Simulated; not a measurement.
We consider cubic perovskite KNbO₃ (cubic high-temperature phase), described by RPBE (PAW).

Settings: plane-wave cutoff 520 eV, 8×8×8 k mesh, Fermi–Dirac smearing 0.01 eV, no spin polarisation, scalar-relativistic PAW data made under PBE.

Response to compression and expansion:

```json
[
 {"V (Å³/atom)": "12.567", "P (GPa)": "11.57", "direct gap at Γ (eV)": "2.277", "smallest gap on the k mesh (eV)": "1.639"},
 {"V (Å³/atom)": "12.835", "P (GPa)": "7.28", "direct gap at Γ (eV)": "2.240", "smallest gap on the k mesh (eV)": "1.596"},
 {"V (Å³/atom)": "13.102", "P (GPa)": "3.44", "direct gap at Γ (eV)": "2.201", "smallest gap on the k mesh (eV)": "1.553"},
 {"V (Å³/atom)": "13.369", "P (GPa)": "0.00", "direct gap at Γ (eV)": "2.160", "smallest gap on the k mesh (eV)": "1.512"},
 {"V (Å³/atom)": "13.637", "P (GPa)": "-3.08", "direct gap at Γ (eV)": "2.119", "smallest gap on the k mesh (eV)": "1.470"},
 {"V (Å³/atom)": "13.904", "P (GPa)": "-5.83", "direct gap at Γ (eV)": "2.077", "smallest gap on the k mesh (eV)": "1.429"},
 {"V (Å³/atom)": "14.171", "P (GPa)": "-8.29", "direct gap at Γ (eV)": "2.034", "smallest gap on the k mesh (eV)": "1.390"}
]
```

The fundamental gap (1.51 eV at the equilibrium volume, with added k points) lies elsewhere than Γ–Γ.

Note: the relaxation could not lower the start's symmetry, so the cell can be a saddle point above a distorted one.

Spin–orbit coupling is not included.

The program is a first-principles code.
